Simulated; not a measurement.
Input:

Input:
```yaml
crystal:
  periodic: [false, false, false]
  atoms:
    - {symbol: O, position_ang: [0.00797430, 0.03127390, 1.17113953]}
    - {symbol: C, position_ang: [0.01594649, 1.23699325, 0.39861600]}
    - {symbol: C, position_ang: [-0.00912020, -1.05942675, 0.35440347]}
    - {symbol: C, position_ang: [0.00238201, 0.77005062, -0.90890318]}
    - {symbol: C, position_ang: [-0.01334858, -0.66592199, -0.94516083]}
    - {symbol: H, position_ang: [-0.01658194, -2.03380540, 0.82240935]}
    - {symbol: H, position_ang: [0.00366830, 1.41506903, -1.77894846]}
    - {symbol: H, position_ang: [-0.02603907, -1.32162564, -1.80630991]}
basis:
  gaussian:
    orbitals: STO-3G
hamiltonian:
  xc: {name: PBE0}
total_charge: -1
```

### Question
What final total energy does it print?

### Answer
-226.08678 Eh (PBE0/STO-3G). The basis has 28 functions.

It need not be the lowest isomer of its formula. Whether it binds its extra electron was not tested at this geometry.
